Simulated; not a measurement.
Input file:

```yaml
crystal:
  periodic: [false, false, false]
  atoms:
    - {symbol: Ge, position_ang: [0.000000, 0.315664, 1.314888]}
    - {symbol: Ge, position_ang: [0.000000, 0.315664, -1.314888]}
    - {symbol: P, position_ang: [0.000000, -1.480598, 0.000000]}
basis:
  gaussian: {orbitals: cc-pVDZ}
magnetization: {spin_polarized: false, initial_magnetization: 3}
correlation: {method: ccsdt_q, electrons: outside_noble_gas}
```

```sh
$ dft run in.yaml --threads 1 --pin off --events-out ev --progress --plain --max-ram 2393MiB
```

(1) Roughly how long does this take on 1 thread of Arm Neoverse V1, shared host, and how much host memory?

```
1460 factors; integrals over basis functions are off by at most 1.4e-7 eV
mean field evaluation 1: about -122213.5650 eV, gradient 9.9e0 eV
mean field evaluation 2: about -122213.8012 eV, gradient 1.0e1 eV
mean field evaluation 4: about -122214.5884 eV, gradient 1.5e0 eV
mean field evaluation 8: about -122214.6321 eV, gradient 1.9e-1 eV
mean field evaluation 16: about -122214.6337 eV, gradient 1.2e-2 eV
mean field evaluation 32: about -122214.6337 eV, gradient 2.8e-6 eV
mean field evaluation 64: about -122215.1948 eV, gradient 4.7e-1 eV
mean field evaluation 96: about -122214.6337 eV, gradient 8.9e-5 eV
mean field evaluation 128: about -122214.0403 eV, gradient 9.3e0 eV
mean field evaluation 160: about -122214.2710 eV, gradient 6.5e0 eV
...
mean field -122215.39653041 eV, -4491.3329819213 hartree, gradient 4.0e-6 eV, S^2 3.750000; 39 other end points of the search recorded, 0 dependent functions left out
...
determinant -122215.39653041 eV, -4491.3329819213 hartree, with singles and doubles -122222.79052659 eV, -4491.6047062692 hartree
determinant -122215.08869832 eV, -4491.3216693007 hartree, with singles and doubles -122222.14450313 eV, -4491.5809653448 hartree
determinant -122214.97573092 eV, -4491.3175178256 hartree, with singles and doubles -122222.15687154 eV, -4491.5814198757 hartree
determinant -122214.76296061 eV, -4491.3096986607 hartree, with singles and doubles -122221.97913902 eV, -4491.5748883261 hartree
determinant -122214.69693019 eV, -4491.3072720877 hartree, with singles and doubles -122222.64361981 eV, -4491.5993075447 hartree
determinant -122214.63373843 eV, -4491.3049498333 hartree, with singles and doubles -122222.46402537 eV, -4491.5927075708 hartree
determinant -122214.27862564 eV, -4491.2918996788 hartree, with singles and doubles -122222.03551105 eV, -4491.5769599601 hartree
determinant -122214.20179269 eV, -4491.2890761201 hartree, with singles and doubles -122222.18019730 eV, -4491.5822770814 hartree
determinant -122213.78614198 eV, -4491.2738012381 hartree, with singles and doubles -122220.75857935 eV, -4491.5300335854 hartree
determinant -122213.42126079 eV, -4491.2603921018 hartree, with singles and doubles -122220.79623383 eV, -4491.5314173620 hartree
determinant -122213.39619537 eV, -4491.2594709647 hartree, with singles and doubles -122220.84988731 eV, -4491.5333890913 hartree
determinant -122213.37681908 eV, -4491.2587588993 hartree, with singles and doubles -122220.89151131 eV, -4491.5349187447 hartree
determinant -122213.08874837 eV, -4491.2481724956 hartree, with singles and doubles -122220.57852826 eV, -4491.5234168300 hartree
determinant -122213.08740857 eV, -4491.2481232589 hartree, with singles and doubles -122220.59702318 eV, -4491.5240965058 hartree
determinant -122213.02444270 eV, -4491.2458093060 hartree, with singles and doubles -122220.02445673 eV, -4491.5030550768 hartree
determinant -122212.97718766 eV, -4491.2440727155 hartree, with singles and doubles -122220.37309067 eV, -4491.5158671378 hartree
determinant -122212.91090644 eV, -4491.2416369255 hartree, with singles and doubles -122220.53222785 eV, -4491.5217153215 hartree
determinant -122212.78462571 eV, -4491.2369961941 hartree, with singles and doubles -122220.74463930 eV, -4491.5295212980 hartree
determinant -122212.77633030 eV, -4491.2366913434 hartree, with singles and doubles -122220.77339639 eV, -4491.5305781017 hartree
determinant -122212.63204088 eV, -4491.2313888050 hartree, with singles and doubles -122220.06068761 eV, -4491.5043865370 hartree
determinant -122212.55091461 eV, -4491.2284074697 hartree, with singles and doubles -122220.22831664 eV, -4491.5105467905 hartree
determinant -122212.04153743 eV, -4491.2096882034 hartree, with singles and doubles -122219.85719714 eV, -4491.4969084004 hartree
determinant -122215.39653041 eV, -4491.3329819213 hartree, with singles and doubles -122222.79715391 eV, -4491.6049498189 hartree
determinant -122214.69693019 eV, -4491.3072720877 hartree, with singles and doubles -122222.64299781 eV, -4491.5992846867 hartree
determinant -122214.63373843 eV, -4491.3049498333 hartree, with singles and doubles -122222.46412992 eV, -4491.5927114128 hartree
...
33 core orbitals not correlated: weight in the atoms' cores, before any rotation towards them, 0.999 or more for the frozen orbitals, at most 0.001 for the correlated occupied ones
reference -122215.39653041 eV, -4491.3329819213 hartree; 8, 5 occupied and 31, 34 virtual orbitals, 1460 factors
second order -6.57221297 eV of doubles, -0.09071337 eV of singles
...
cycle  26  -7.88258027 eV  change   -4.5e-5 eV  update   1.1e-4
cycle  27  -7.88271307 eV  change   -1.3e-4 eV  update   8.3e-5
cycle  28  -7.88271301 eV  change    6.4e-8 eV  update   6.1e-5
cycle  29  -7.88275227 eV  change   -3.9e-5 eV  update   4.3e-5
cycle  30  -7.88278321 eV  change   -3.1e-5 eV  update   2.5e-5
cycle  31  -7.88278963 eV  change   -6.4e-6 eV  update   1.3e-5
cycle  32  -7.88280066 eV  change   -1.1e-5 eV  update   6.2e-6
cycle  33  -7.88280047 eV  change    1.9e-7 eV  update   3.7e-6
cycle  34  -7.88280275 eV  change   -2.3e-6 eV  update   2.6e-6
cycle  35  -7.88280321 eV  change   -4.6e-7 eV  update   1.5e-6
perturbative correction -0.05229215 eV, -0.0019217010 hartree
Total energy: -122223.33162577 eV, -4491.6245912972 hartree
```

The T1 diagnostic is 0.054.

## Answers

(1) 4.7 min wall and 0.67 GiB.
